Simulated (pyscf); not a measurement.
H₃C–CH₂–ZnH (SMILES C[CH2][ZnH]) + HF (SMILES F) -> H₃C–CH₃ (SMILES CC) + F–ZnH (SMILES [F][ZnH]), a four-centre exchange (singlet surface; C–Zn, F–H broken, C–H, F–Zn formed). Optimised with ωB97X-D3(BJ)/def2-SVP in PySCF. Energies in kcal/mol from the separated reactants.

Small-basis levels: PySCF, no dispersion term, spherical d functions. 

**Question.** In single points HF/STO-3G puts the saddle at 34.5 kcal/mol and the reaction energy at -62.8 kcal/mol. Should these be trusted to within a few kcal/mol? Compare with ωB97M-D3(BJ)/def2-TZVP.

**Answer.** ωB97M-D3(BJ)/def2-TZVP gives ΔE‡ = 7.3 kcal/mol and ΔE = -29.7 kcal/mol. HF/STO-3G lies 27.1 kcal/mol over it in the barrier and 33.1 kcal/mol under it in the reaction energy, so on this step it does not hold to within 3.0 kcal/mol. ωB97M-D3(BJ)/def2-TZVP has limits of its own. One saddle was located; it need not be the lowest between these sides. In the def2 sets elements up to Kr have no core potential.
